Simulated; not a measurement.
**Reading a saddle point**

A first-order saddle point of C2H4NS, doublet, PBE0-D4/def2-TZVP, with one imaginary mode of 1084i cm⁻¹:

```xyz
8
angstrom
H 0.7354 0.0268 0.5045
C -0.3796 0.8289 -0.0142
C -1.1593 -0.0523 -0.7827
N -1.7709 -0.8109 -1.4054
S 1.8468 -0.8313 0.9972
H -0.8023 1.1481 0.9334
H 0.1955 1.5687 -0.5614
H 1.3345 -1.8780 0.3285
```

Basis: def2-TZVPP and def2-QZVPP; cores frozen in the correlated methods; orbitals are unrestricted. Extrapolation: Hartree–Fock as exp(−7.88 √X), correlation as X^−2.97.

Question: Which contacts change along the imaginary mode, and what lies on either side? (A judgement: the text doesn't fix the answer.)

Answer: The calculation gives: The step is C₂H₃N (CC#N) + HS → C₂H₂N ([CH2][C][N]) + H₂S, with the molecules in contact on both sides. Shortening one way: H1–S5; lengthening the same way: H1–C2.
```csv
pair,one side (Å),saddle (Å),other side (Å)
H1–S5,3.26,1.49,1.34
H1–C2,1.09,1.47,4.10
```

Question: Which side is lower, and how far does the saddle lie above each? (To be estimated.)

Answer: The calculation gives: The side with H1–C2 short is lower by 36.9 kJ/mol; the saddle lies 87.2 kJ/mol above it and 50.4 kJ/mol above the other (CCSD(T) at an estimated basis limit (MP2 extrapolated from triple and quadruple zeta, plus CCSD(T) − MP2 in triple zeta); electronic energies).

T1 diagnostic: at most 0.029. ⟨S²⟩ of the unrestricted Hartree–Fock references: 0.76 to 0.93 (a pure state has 0.75). The unrestricted reference is spin-contaminated, which hurts MP2 most.

Labels in which every atom is bracketed show which atoms are joined, not bond orders.

For scale, one of the runs: CCSD(T)/def2-TZVPP, 191 basis functions, launched by `dft run in.yaml --threads 4 --pin off --events-out ev --progress --plain --max-ram 9574MiB`. Time: 2.6 min of wall clock on 4 CPU threads of an Arm Neoverse V1; the host was shared. Peak host memory: 5.4 GiB.
